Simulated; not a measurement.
**quartet N2H: levels of theory compared**

We compute a comparison of 3 runs (U-r2SCAN0/STO-3G, USVWN5/STO-3G, FCI/STO-3G) of quartet N2H. 

Program for the calculation: unnamed code.

34 further runs of the same task are left out: 34 set aside as unsound or not needed.

## Step 1: The system as given

The species is N2H (3 atoms), meant as a quartet with charge 0. SMILES of the parent species: `[N]=N`. The shape is that of a GFN2-xTB optimisation. That shape belongs to the parent species and isn't relaxed for this state.

Bond lengths: N1–N2 1.164 Å, N2–H3 1.037 Å. Angles: N1–N2–H3 124.8°.

## Step 2: A single-point energy at U-r2SCAN0/STO-3G (run 1)

The input, in.yaml:

```yaml
crystal:
  periodic: [false, false, false]
  atoms:
    - {symbol: N, position_ang: [0.715210, -0.640440, 0.325220]}
    - {symbol: N, position_ang: [-0.243160, -0.185380, -0.152740]}
    - {symbol: H, position_ang: [-0.472040, 0.825820, -0.172480]}
basis:
  gaussian:
    orbitals: STO-3G
magnetization:
  spin_polarized: true
  initial_magnetization: 3
hamiltonian:
  xc: {name: r2SCAN0}
accuracy: high
```

Run with:

```bash
dft run in.yaml --threads 1 --pin off --max-ram 2610MiB --events-out events.jsonl --progress --plain --runs-dir runs
```

What it wrote:

```text
Warning: RAYON_NUM_THREADS=1 ignored (pool sized by the plan → 1); use --threads N
Functional definition: r2SCAN0
  name "r2SCAN0"
  parameter a = 0.25
  parameter k0 = 0.174
  parameter k1 = 0.065
  parameter a1 = 4.9479
  exchange = (1 - a)*r2scan_x(k0 = k0, k1 = k1, a1 = a1) + a*exact_x
  correlation = r2scan_c
168 factors; integrals over basis functions are off by at most 1.6e-8 eV
mean field evaluation 1: about -2945.8592 eV, gradient 7.3e0 eV
mean field evaluation 2: about -2946.0032 eV, gradient 7.7e0 eV
mean field evaluation 4: about -2946.3569 eV, gradient 2.1e-1 eV
mean field evaluation 8: about -2946.3710 eV, gradient 1.1e-2 eV
mean field evaluation 16: about -2946.3710 eV, gradient 1.1e-6 eV
mean field -2946.37102950 eV, -108.2771382120 hartree, gradient 1.6e-8 eV, S^2 3.750907; 1 other end points of the search recorded, 0 dependent functions left out
reference -2946.37102982 eV, -108.2771382240 hartree; 9, 6 occupied and 2, 5 virtual orbitals, 168 factors
Total energy: -2946.37102982 eV, -108.2771382240 hartree
```

It took 2.1 s on 1 thread of Arm Neoverse V1, shared host; peak memory 0.14 GiB.

## Step 3: A single-point energy at USVWN5/STO-3G (run 2)

The input, in.yaml:

```yaml
crystal:
  periodic: [false, false, false]
  atoms:
    - symbol: N
      position_ang: [0.715210, -0.640440, 0.325220]
    - symbol: "N"
      position_ang: [-0.243160, -0.185380, -0.152740]
    - symbol: H
      position_ang: [-0.472040, 0.825820, -0.172480]
basis:
  gaussian:
    orbitals: STO-3G
magnetization:
  spin_polarized: true
  initial_magnetization: 3
hamiltonian:
  xc: {name: SVWN5}
accuracy: high
```

Run with:

```bash
dft run in.yaml --threads 1 --pin off --max-ram 2610MiB --events-out events.jsonl --progress --plain --runs-dir runs
```

What it wrote:

```text
Warning: RAYON_NUM_THREADS=1 ignored (pool sized by the plan → 1); use --threads N
Functional definition: SVWN5
  name "SVWN5"
  exchange = slater_x
  correlation = vwn5_c
168 factors; integrals over basis functions are off by at most 1.6e-8 eV
mean field evaluation 1: about -2922.1995 eV, gradient 6.9e0 eV
mean field evaluation 2: about -2920.0060 eV, gradient 1.9e1 eV
mean field evaluation 4: about -2922.6515 eV, gradient 2.4e-1 eV
mean field evaluation 8: about -2922.6358 eV, gradient 1.7e-2 eV
mean field evaluation 16: about -2922.6358 eV, gradient 1.8e-7 eV
mean field evaluation 32: about -2920.8829 eV, gradient 3.6e0 eV
mean field -2922.63579384 eV, -107.4048843899 hartree, gradient 1.6e-8 eV, S^2 3.750297; 5 other end points of the search recorded, 0 dependent functions left out
reference -2922.63579499 eV, -107.4048844321 hartree; 9, 6 occupied and 2, 5 virtual orbitals, 168 factors
Total energy: -2922.63579499 eV, -107.4048844321 hartree
```

Run time: 0.66 s. Hardware: 1 thread of Arm Neoverse V1, shared host.

## Step 4: The energy at FCI/STO-3G (run 3)

The input, input.yaml:

```yaml
crystal:
  periodic: [false, false, false]
  atoms:
    - {symbol: N, position_ang: [0.715210, -0.640440, 0.325220]}
    - {symbol: "N", position_ang: [-0.243160, -0.185380, -0.152740]}
    - {symbol: H, position_ang: [-0.472040, 0.825820, -0.172480]}
basis:
  gaussian:
    orbitals: STO-3G
magnetization:
  spin_polarized: true
  initial_magnetization: 3
correlation:
  method: fci
  frozen_orbitals: {H: 0, "N": 1}
accuracy: high
```

Run with:

```bash
dft run input.yaml --threads 1 --pin off --max-ram 2610MiB --events-out events.jsonl --progress --plain --runs-dir runs
```

What it wrote (excerpt; [...] marks lines left out):

```text
Warning: RAYON_NUM_THREADS=1 ignored (pool sized by the plan → 1); use --threads N
Functional definition: HF
  name "HF"
[...]
168 factors; integrals over basis functions are off by at most 1.6e-8 eV
[...]
mean field -2933.38170694 eV, -107.7997894125 hartree, gradient 7.7e-9 eV, S^2 3.760704; 6 other end points of the search recorded, 0 dependent functions left out
determinant -2933.38170694 eV, -107.7997894125 hartree, with singles and doubles -2934.84856081 eV, -107.8536952980 hartree
determinant -2933.32621271 eV, -107.7977500373 hartree, with singles and doubles -2935.18306618 eV, -107.8659881435 hartree
determinant -2933.38170694 eV, -107.7997894125 hartree, with singles and doubles -2934.84865208 eV, -107.8536986522 hartree
determinant -2933.32621271 eV, -107.7977500373 hartree, with singles and doubles -2935.18975568 eV, -107.8662339782 hartree
2 core orbitals not correlated: weight in the atoms' cores, before any rotation towards them, 1.000 or more for the frozen orbitals, at most 0.000 for the correlated occupied ones
reference -2933.24686780 eV, -107.7948341655 hartree; 7, 4 occupied and 2, 5 virtual orbitals, 168 factors
state -2935.22750364 eV, -107.8676211900 hartree
2 core orbitals not correlated: weight in the atoms' cores, before any rotation towards them, 1.000 or more for the frozen orbitals, at most 0.000 for the correlated occupied ones
state -2935.22766714 eV, -107.8676271987 hartree
Total energy: -2935.22766714 eV, -107.8676271987 hartree
```

It took 0.52 s on 1 thread of Arm Neoverse V1, shared host.

## Step 5: All runs side by side

```tsv
run	level	frozen core orbitals	energy (Eh)	⟨S²⟩	wall time
1	U-r2SCAN0/STO-3G	–	-108.277138	3.751	2.1 s
2	USVWN5/STO-3G	–	-107.404884	3.750	0.66 s
3	FCI/STO-3G	2	-107.867627	–	0.52 s
```

## Step 6: Outcome

```
                                          quantity          value
                               run 3: total energy  -107.86763 Eh
run 3: correlation energy (2 core orbitals frozen)      -72.8 mEh
```

Totals of different functionals can't be ranked against each other. In runs 1, 2, 3 the basis is minimal, so the values are rough. All runs together took 3.2 s, the longest 2.1 s.
